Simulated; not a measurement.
A geometry relaxed with B3LYP-D3(BJ)/def2-TZVP, charge 0, multiplicity 1:

```xyz
10

C      2.0777     0.2355    -0.1983
C      0.8432    -0.1758    -0.2300
C     -0.3935    -0.5804    -0.2577
C     -1.5567     0.1658     0.3372
H      2.4882     0.8551    -0.9881
H      2.7415    -0.0289     0.6177
H     -0.6119    -1.5277    -0.7453
H     -2.2992     0.4003    -0.4302
H     -1.2311     1.0969     0.7988
H     -2.0582    -0.4407     1.0960
```

Write the SMILES and the bond lengths and angles.

`C=C=CC`
Bonded distances (Å): C1–C2 1.302, C1–H5 1.085, C1–H6 1.085, C2–C3 1.302, C3–C4 1.505, C3–H7 1.088, C4–H8 1.093, C4–H9 1.089, C4–H10 1.093. Angles (°): C2–C1–H5 121.5, C2–C1–H6 121.5, H5–C1–H6 117.1, C1–C2–C3 179.6, C2–C3–C4 124.9, C2–C3–H7 118.1, C4–C3–H7 117.0, C3–C4–H8 110.7, C3–C4–H9 111.1, C3–C4–H10 110.7, H8–C4–H9 108.5, H8–C4–H10 107.1, H9–C4–H10 108.5.
